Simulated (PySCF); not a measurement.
H$_{2}$O, triplet, at the geometry of the source list (a higher spin typed on purpose: for a closed-shell molecule this is an excited state); LC-WPBE/6-31G, TDA in PySCF.

Starting point, a job that works:

The PySCF input:
```python
from pyscf import gto, scf, dft, tdscf

mol = gto.M(
    atom='''
O     0.014800    0.379500    0.020200
H    -0.777600   -0.160200    0.000900
H     0.762800   -0.219300   -0.021100
''',
    basis='6-31g',
    charge=0,
    spin=2,
    verbose=4,
)

mf = dft.UKS(mol)
mf.xc = 'lc_wpbe'
mf.kernel()
td = mf.TDA()
td.nstates = 5
td.kernel()
td.analyze()
```

It converges to -76.05463 Eh.

Edit:
```diff
 mf.xc = 'lc_wpbe'
+mf.max_cycle = 2
 mf.kernel()
```

Q: What happens when this is run?

A: The response ran on an unconverged SCF. The run doesn't converge: `WARN: Ground state SCF is not converged`.

Edit:
```diff
 td.nstates = 5
+td.analyze()
 td.kernel()
-td.analyze()
```

Q: What happens when this is run?

A: td.analyze() was called ahead of td.kernel(). The run stops with an error: `TypeError: unsupported operand type(s) for *: 'NoneType' and 'float'`.

Edit:
```diff
 mf.kernel()
-td = mf.TDA()
+td = mf.TDDFT_TDA()
 td.nstates = 5
```

Q: Predict the outcome of the edited job.

A: The class name is misspelt. The run stops with an error: `AttributeError: 'UKS' object has no attribute 'TDDFT_TDA'`.
